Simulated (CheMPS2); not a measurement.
**DMRG/STO-6G run of SiClF (SMILES F[Si]Cl)**

What is the vertical singlet–triplet gap of SiClF at DMRG/STO-6G? 

The results are computed with CheMPS2 1.8.12.

5 further runs of the same task are left out: 5 set aside as unsound or not needed.

## 1. The molecule

The species is SiClF (3 atoms), meant as a singlet with charge 0. As SMILES, `F[Si]Cl`. The shape is that of a GFN2-xTB optimisation.

Bond lengths: F1–Si2 1.631 Å, Si2–Cl3 2.037 Å. Angles: F1–Si2–Cl3 97.3°.

## 2. The energy at DMRG/STO-6G

prepare.py reads:

```python
from pyscf import ao2mo, cc, dft, gto, mcscf, mp, scf
from pyscf.tools import fcidump

geom = """
F
Si 1 1.631378
Cl 2 2.037416 1 97.32086
"""
mol = gto.M(
    atom=geom,
    basis="sto-6g",
    verbose=3,
    max_memory=2000,
)
print("nao: %d" % (mol.nao))
mf = scf.RHF(mol)
mf.conv_tol = 1e-10
mf.max_cycle = 200
mf.kernel()
if not mf.converged:
    mf = mf.newton().run(mf.mo_coeff, mf.mo_occ)
print("reference energy: %.10f" % (mf.e_tot))
ref = mf
pt = mp.MP2(ref, frozen=11).run()
mycc = cc.CCSD(ref, frozen=11)
mycc.max_cycle = 150
mycc.kernel()
print(f"MP2 total energy: {pt.e_tot:.10f}")
if mycc.converged:
    print("E(CCSD): %.10f" % (mycc.e_tot))
    print(f"CCSD(T) total energy: {mycc.e_tot + mycc.ccsd_t():.10f}")
    print(f"T1 diagnostic: {mycc.get_t1_diagnostic():.4f}")
ks = dft.RKS(mol, xc="pbe0").set(conv_tol=1e-9, verbose=3).run()
if ks.converged:
    print(f"E(PBE0): {ks.e_tot:.8f}")
ks = dft.RKS(mol, xc="bhandhlyp").set(conv_tol=1e-9, verbose=3).run()
if ks.converged:
    print("E(BHLYP): %.8f" % (ks.e_tot))
ks = dft.RKS(mol, xc="m06l").set(conv_tol=1e-9, verbose=3).run()
if ks.converged:
    print(f"E(M06-L): {ks.e_tot:.8f}")
ks = dft.RKS(mol, xc="wb97x").set(conv_tol=1e-9, verbose=3).run()
if ks.converged:
    print(f"E(wB97X): {ks.e_tot:.8f}")
occ_no, mo = mcscf.addons.make_natural_orbitals(mp.MP2(mf, frozen=11).run())
mf.mo_coeff = mo
cas = mcscf.CASCI(mf, 12, 18)
h1, ecore = cas.get_h1eff()
fcidump.from_integrals("FCIDUMP", h1, cas.get_h2eff(), 12, 18, nuc=ecore, ms=0)
ci = mcscf.CASCI(mf, 12, (9, 9))
ci.fix_spin_(ss=0)
ci.fcisolver.conv_tol = 1e-10
ci.fcisolver.max_cycle = 200
ci.kernel()
print(f"E(FCI): {ci.e_tot:.10f}")
```

chemps2.input reads:

```
FCIDUMP = FCIDUMP
GROUP = 0
MULTIPLICITY = 1
NELECTRONS = 18
IRREP = 0
EXCITATION = 0
SWEEP_STATES = 25, 50, 100, 100
SWEEP_ENERGY_CONV = 1e-04, 1e-04, 1e-04, 1e-06
SWEEP_MAX_SWEEPS = 3, 3, 3, 6
SWEEP_NOISE_PREFAC = 0.05, 0.05, 0.005, 0.0
SWEEP_DVDSON_RTOL = 3e-05, 3e-05, 3e-05, 3e-06
NOCC = 0
NACT = 12
NVIR = 0
MOLCAS_FIEDLER = TRUE
PRINT_CORR = TRUE
TMP_FOLDER = .
```

Launch:

```bash
$ python prepare.py && chemps2 --file=chemps2.input
```

Output:

```text
$ python prepare.py
nao: 23
converged SCF energy = -844.883039390149
reference energy: -844.8830393901
E(RMP2) = -844.937547404583  E_corr = -0.0545080144347354
E(SCS-RMP2) = -844.939340249779  E_corr = -0.0563008596299218
E(CCSD) = -844.9496126323673  E_corr = -0.06657324221860636
MP2 total energy: -844.9375474046
E(CCSD): -844.9496126324
CCSD(T) correction = -0.00617798547841485
CCSD(T) total energy: -844.9557906178
T1 diagnostic: 0.0190
converged SCF energy = -846.076884021841
E(PBE0): -846.07688402
converged SCF energy = -846.402887139012
E(BHLYP): -846.40288714
converged SCF energy = -846.5523443056
E(M06-L): -846.55234431
converged SCF energy = -846.397343383314
E(wB97X): -846.39734338
E(RMP2) = -844.937547404583  E_corr = -0.0545080144347354
E(SCS-RMP2) = -844.939340249779  E_corr = -0.0563008596299218
CASCI E = -844.956525428792  E(CI) = -67.5251559600438  S^2 = 0.0000000
E(FCI): -844.9565254288

$ chemps2 --file=chemps2.input

Running chemps2 version 1.8.12 () with the following options:

   FCIDUMP            = FCIDUMP
   GROUP              = c1
   MULTIPLICITY       = 1
   NELECTRONS         = 18
   IRREP              = A
   EXCITATION         = 0
   SWEEP_STATES       = [ 25 ; 50 ; 100 ; 100 ]
   SWEEP_ENERGY_CONV  = [ 0.0001 ; 0.0001 ; 0.0001 ; 1e-06 ]
   SWEEP_MAX_SWEEPS   = [ 3 ; 3 ; 3 ; 6 ]
   SWEEP_NOISE_PREFAC = [ 0.05 ; 0.05 ; 0.005 ; 0 ]
   SWEEP_DVDSON_RTOL  = [ 3e-05 ; 3e-05 ; 3e-05 ; 3e-06 ]
   NOCC               = [ 0 ]
   NACT               = [ 12 ]
   NVIR               = [ 0 ]
   MOLCAS_2RDM        =
   MOLCAS_3RDM        =
   MOLCAS_F4RDM       =
   MOLCAS_FOCK        =
   MOLCAS_FIEDLER     = TRUE
   MOLCAS_MPS         = FALSE
   MOLCAS_STATE_AVG   = FALSE
   PRINT_CORR         = TRUE
   TMP_FOLDER         = .

[... 32 lines left out ...]
***     Maximum discarded weight = 0
[... 25 lines left out ...]
***     Maximum discarded weight = 6.04580922927143e-05
[... 7 lines left out ...]
***     Maximum discarded weight = 0.000115134713975165
[... 6 lines left out ...]
***     Maximum discarded weight = 0.000115114125891838
[... 7 lines left out ...]
***     Maximum discarded weight = 0.000114286392258093
[... 6 lines left out ...]
***     Maximum discarded weight = 0.00011428964263702
[... 13 lines left out ...]
***     Minimum energy           = -844.956417130417
[... 6 lines left out ...]
***     Minimum energy           = -844.956478170111
[... 7 lines left out ...]
***     Minimum energy           = -844.956498695118
[... 6 lines left out ...]
***     Minimum energy           = -844.956498821155
[... 8 lines left out ...]
***     Maximum discarded weight during the last sweep     = 6.11694958724559e-06
[... 6 lines left out ...]
***     Maximum discarded weight = 9.65535038849867e-09
[... 6 lines left out ...]
***     Maximum discarded weight = 4.68490135858587e-08
[... 13 lines left out ...]
***     Minimum energy           = -844.956525302885
[... 6 lines left out ...]
***     Minimum energy           = -844.95652532376
[... 8 lines left out ...]
***     Maximum discarded weight during the last sweep     = 4.7384986491951e-08
[... 61 lines left out ...]
   Columns 1 to 8

    0.000323    0.000000    0.000005    0.000021    0.000000    0.000007    0.000000    0.000014
    0.000000    0.000478    0.000009    0.000006    0.000025    0.000010    0.000096    0.000019
    0.000005    0.000009    0.001671    0.000309    0.000052    0.000628    0.000021    0.000264
[... 8 lines of this table left out ...]
   -0.000327   -0.000066   -0.001203   -0.004902   -0.006763   -0.015904   -0.002633   -0.015963

   Columns 9 to 12

    0.000006   -0.000038   -0.000011   -0.000327
    0.000025   -0.000170   -0.000433   -0.000066
    0.000002   -0.000351   -0.001407   -0.001203
[... 8 lines of this table left out ...]
   -0.010093    0.007037    0.006141    0.044675

--------------------------------------------------------
Singlet diradical correlation function = < d_i,up d_j,down > + < d_i,down d_j,up > - < d_i,up > * < d_j,down > - < d_i,down > * < d_j,up >
Hamiltonian index order is used!

   Columns 1 to 8

   -0.000000    0.000000    0.000003    0.000015    0.000001    0.000007    0.000001    0.000014
    0.000000   -0.000000    0.000009    0.000002    0.000011    0.000008    0.000034    0.000016
    0.000003    0.000009   -0.000001    0.000168    0.000031    0.000333    0.000006    0.000139
[... 8 lines of this table left out ...]
    0.000016    0.000028    0.000417    0.001913    0.005586    0.003831    0.001171    0.002965

   Columns 9 to 12

    0.000006    0.000018    0.000005    0.000016
    0.000028    0.000087    0.000083    0.000028
    0.000024    0.000136    0.001258    0.000417
[... 8 lines of this table left out ...]
    0.002661    0.003575    0.003982   -0.000102

--------------------------------------------------------
Two-orbital mutual information = 0.5 * ( s1(i) + s1(j) - s2(i,j) ) * ( 1 - delta(i,j) )
Hamiltonian index order is used!

   Columns 1 to 8

    0           0.000003    0.000038    0.000059    0.000044    0.000171    0.000005    0.000109
    0.000003    0           0.000042    0.000014    0.000064    0.000028    0.000164    0.000105
    0.000038    0.000042    0           0.000470    0.000106    0.001244    0.000007    0.000381
[... 8 lines of this table left out ...]
    0.000616    0.000067    0.001976    0.008656    0.019318    0.025542    0.001797    0.018201

   Columns 9 to 12

    0.000038    0.000043    0.000008    0.000616
    0.000314    0.000229    0.000725    0.000067
    0.000113    0.000239    0.003717    0.001976
[... 8 lines of this table left out ...]
    0.009611    0.009358    0.008693    0

--------------------------------------------------------
```

Wall time 21 s (1 thread of Arm Neoverse V1, shared host); peak memory 0.19 GiB.

## 3. The triplet: a single-point energy at DMRG/STO-6G

prepare.py reads:

```python
from pyscf import ao2mo, cc, dft, gto, mcscf, mp, scf
from pyscf.tools import fcidump

mol = gto.M(atom="""
F
Si 1 1.631378
Cl 2 2.037416 1 97.32086
""", basis="sto-6g", charge=0, spin=2, verbose=3)
print("nao: %d" % (mol.nao))
mf = scf.ROHF(mol)
mf.conv_tol = 1e-10
mf.max_cycle = 200
mf.kernel()
if not mf.converged:
    mf = mf.newton().run(mf.mo_coeff, mf.mo_occ)
print("reference energy: %.10f" % (mf.e_tot))
# single-reference ladder for comparison
ref = scf.UHF(mol).run(mf.make_rdm1(), conv_tol=1e-10)
pt = mp.MP2(ref, frozen=11).run()
mycc = cc.CCSD(ref, frozen=11)
mycc.max_cycle = 150
mycc.kernel()
print(f"E(MP2): {pt.e_tot:.10f}")
if mycc.converged:
    print("CCSD total energy: %.10f" % (mycc.e_tot))
    print("E(CCSD(T)): %.10f" % (mycc.e_tot + mycc.ccsd_t()))
# a few density functionals on the same geometry and basis
ks = dft.UKS(mol, xc="pbe0").set(conv_tol=1e-9, verbose=3).run(mf.make_rdm1())
if ks.converged:
    print(f"E(PBE0): {ks.e_tot:.8f}")
ks = dft.UKS(mol, xc="bhandhlyp").set(conv_tol=1e-9, verbose=3).run(mf.make_rdm1())
if ks.converged:
    print(f"E(BHLYP): {ks.e_tot:.8f}")
ks = dft.UKS(mol, xc="m06l").set(conv_tol=1e-9, verbose=3).run(mf.make_rdm1())
if ks.converged:
    print("E(M06-L): %.8f" % (ks.e_tot))
ks = dft.UKS(mol, xc="wb97x").set(conv_tol=1e-9, verbose=3).run(mf.make_rdm1())
if ks.converged:
    print("E(wB97X): %.8f" % (ks.e_tot))
# rotate to MP2 natural orbitals
occ_no, mo = mcscf.addons.make_natural_orbitals(mp.MP2(mf.to_uhf(), frozen=11).run())
mf.mo_coeff = mo
# FCIDUMP for the DMRG program
cas = mcscf.CASCI(mf, 12, 18)
h1, ecore = cas.get_h1eff()
fcidump.from_integrals("FCIDUMP", h1, cas.get_h2eff(), 12, 18, nuc=ecore, ms=2)
# FCI check
ci = mcscf.CASCI(mf, 12, (10, 8))
ci.fix_spin_(ss=2)
ci.fcisolver.conv_tol = 1e-10
ci.fcisolver.max_cycle = 200
ci.kernel()
print("FCI energy: %.10f" % (ci.e_tot))
```

chemps2.input reads:

```
FCIDUMP = FCIDUMP
GROUP = 0
MULTIPLICITY = 3
NELECTRONS = 18
IRREP = 0
EXCITATION = 0
SWEEP_STATES = 25, 50, 100, 100
SWEEP_ENERGY_CONV = 1e-05, 1e-05, 1e-05, 1e-07
SWEEP_MAX_SWEEPS = 2, 2, 2, 6
SWEEP_NOISE_PREFAC = 0.05, 0.05, 0.005, 0.0
SWEEP_DVDSON_RTOL = 3e-05, 3e-05, 3e-05, 3e-06
NOCC = 0
NACT = 12
NVIR = 0
MOLCAS_FIEDLER = TRUE
PRINT_CORR = TRUE
TMP_FOLDER = .
```

Launch:

```bash
$ python prepare.py && chemps2 --file=chemps2.input
```

Output:

```text
$ python prepare.py
nao: 23
converged SCF energy = -844.789415128798
reference energy: -844.7894151288
converged SCF energy = -844.790280738551  <S^2> = 2.0043405  2S+1 = 3.0028923
E(UMP2) = -844.827117968948  E_corr = -0.0368372303964544
E(SCS-UMP2) = -844.828420632013  E_corr = -0.0381398934616527
E(UCCSD) = -844.8393476439404  E_corr = -0.04906690538919464
E(MP2): -844.8271179689
CCSD total energy: -844.8393476439
UCCSD(T) correction = -0.00288976442763349
E(CCSD(T)): -844.8422374084

WARN: HOMO -0.0653544307544485 >= LUMO -0.0732461528839376

WARN: HOMO -0.0437395194941218 >= LUMO -0.0655468994284832

WARN: HOMO -0.0588885205657166 >= LUMO -0.0708498310003424

WARN: HOMO -0.0599303002646335 >= LUMO -0.0717624225291122

WARN: HOMO -0.058930201511717 >= LUMO -0.0711545076720717

WARN: HOMO -0.058938846981935 >= LUMO -0.0712655670792167

WARN: HOMO -0.0589599451021018 >= LUMO -0.0712883776133074

WARN: HOMO -0.0589635204213911 >= LUMO -0.0712893650375465

WARN: HOMO -0.0589637091108194 >= LUMO -0.0712891810621445

WARN: HOMO -0.0589635931724378 >= LUMO -0.0712891884699834

converged SCF energy = -845.959187636228  <S^2> = 2.00199  2S+1 = 3.0013264
E(PBE0): -845.95918764
converged SCF energy = -846.28653694276  <S^2> = 2.0040909  2S+1 = 3.002726
E(BHLYP): -846.28653694

WARN: HOMO -0.0128709274693418 >= LUMO -0.0923602643765619

WARN: HOMO 0.0396829828366065 >= LUMO -0.0849863299332721

WARN: HOMO -0.0115131900777901 >= LUMO -0.111040516766847

WARN: HOMO -0.00946363127435712 >= LUMO -0.111314008510749

WARN: HOMO -0.0106447580370557 >= LUMO -0.111676375362487

WARN: HOMO -0.00988696394961849 >= LUMO -0.111085348509095

WARN: HOMO -0.0100557411787169 >= LUMO -0.111147446583582

WARN: HOMO -0.0100524258282156 >= LUMO -0.111132678399035

WARN: HOMO -0.0100521558539967 >= LUMO -0.111132618214197

WARN: HOMO -0.0100520829771852 >= LUMO -0.111132632128696

converged SCF energy = -846.424816432608  <S^2> = 2.0009743  2S+1 = 3.0006495
[... 6 lines left out ...]
FCI energy: -844.8430345869
[... 61 lines left out ...]
***     Maximum discarded weight = 0
[... 25 lines left out ...]
***     Maximum discarded weight = 0.000120874088461311
[... 7 lines left out ...]
***     Maximum discarded weight = 0.000228816383670105
[... 6 lines left out ...]
***     Maximum discarded weight = 0.000217330808871964
[... 13 lines left out ...]
***     Minimum energy           = -844.842767017786
[... 6 lines left out ...]
***     Minimum energy           = -844.842907489702
[... 7 lines left out ...]
***     Minimum energy           = -844.842943528791
[... 6 lines left out ...]
***     Minimum energy           = -844.842951290025
[... 8 lines left out ...]
***     Maximum discarded weight during the last sweep     = 1.66153835203771e-05
[... 6 lines left out ...]
***     Maximum discarded weight = 1.50177610506279e-07
[... 6 lines left out ...]
***     Maximum discarded weight = 3.96681479755638e-07
[... 7 lines left out ...]
***     Maximum discarded weight = 4.67349664209513e-07
[... 6 lines left out ...]
***     Maximum discarded weight = 4.67310679283166e-07
[... 13 lines left out ...]
***     Minimum energy           = -844.843033291135
[... 6 lines left out ...]
***     Minimum energy           = -844.843033290801
[... 8 lines left out ...]
***     Maximum discarded weight during the last sweep     = 4.67766213953753e-07
[... 61 lines left out ...]
   Columns 1 to 8

    0.000561    0.000015    0.000007    0.000010    0.000002    0.000002    0.000032    0.000015
    0.000015    0.000956    0.000006    0.000009    0.000028    0.000044    0.000038    0.000108
    0.000007    0.000006    0.002307    0.000153   -0.000013    0.000005    0.001022    0.000404
[... 8 lines of this table left out ...]
   -0.000479   -0.000267   -0.001540   -0.002111   -0.000848   -0.006684   -0.020036   -0.009800

   Columns 9 to 12

   -0.000096   -0.000010   -0.000060   -0.000479
   -0.000157   -0.000035   -0.000744   -0.000267
   -0.000311   -0.001841   -0.000201   -0.001540
[... 8 lines of this table left out ...]
    0.001841    0.001701    0.004583    0.033639

--------------------------------------------------------
Singlet diradical correlation function = < d_i,up d_j,down > + < d_i,down d_j,up > - < d_i,up > * < d_j,down > - < d_i,down > * < d_j,up >
Hamiltonian index order is used!

   Columns 1 to 8

   -0.000000    0.000014    0.000004    0.000006    0.000001    0.000002    0.000018    0.000015
    0.000014   -0.000000    0.000004    0.000007    0.000012    0.000022    0.000032    0.000071
    0.000004    0.000004   -0.000002    0.000078   -0.000005    0.000001    0.000490    0.000170
[... 8 lines of this table left out ...]
    0.000043    0.000153    0.000473    0.000761    0.000306    0.004916    0.002665    0.002783

   Columns 9 to 12

   -0.000012   -0.000007    0.000027    0.000043
   -0.000069    0.000007    0.000090    0.000153
   -0.000523   -0.000951    0.000067    0.000473
[... 8 lines of this table left out ...]
   -0.003062   -0.001810    0.002649   -0.000102

--------------------------------------------------------
Two-orbital mutual information = 0.5 * ( s1(i) + s1(j) - s2(i,j) ) * ( 1 - delta(i,j) )
Hamiltonian index order is used!

   Columns 1 to 8

    0           0.000066    0.000077    0.000056    0.000003    0.000008    0.000291    0.000036
    0.000066    0           0.000007    0.000016    0.000125    0.000124    0.000095    0.000505
    0.000077    0.000007    0           0.000235    0.000016    0.000003    0.001860    0.000368
[... 8 lines of this table left out ...]
    0.000812    0.000419    0.002473    0.003292    0.000552    0.013123    0.028164    0.010001

   Columns 9 to 12

    0.000131    0.000007    0.000056    0.000812
    0.000273    0.000031    0.001095    0.000419
    0.000894    0.004595    0.000087    0.002473
[... 8 lines of this table left out ...]
    0.009106    0.002235    0.005240    0

--------------------------------------------------------
```

It took 29 s on 1 thread of Arm Neoverse V1, shared host; peak memory 0.2 GiB.

## 4. Summary of results

Level: DMRG/STO-6G, 11 core orbitals frozen.

| quantity | value |
| --- | --- |
| run 1, DMRG/STO-6G: total energy | -844.95653 Eh |
| run 1, DMRG/STO-6G: T1 diagnostic of the CCSD step | 0.019 |
| triplet: total energy | -844.84303 Eh |
| vertical energy of the triplet above the singlet | 3.088 eV |

**Reading.** At this shape the triplet lies 3.09 eV (298 kJ/mol) above the singlet. In a minimal basis such a difference can be off by several eV, whatever the method.
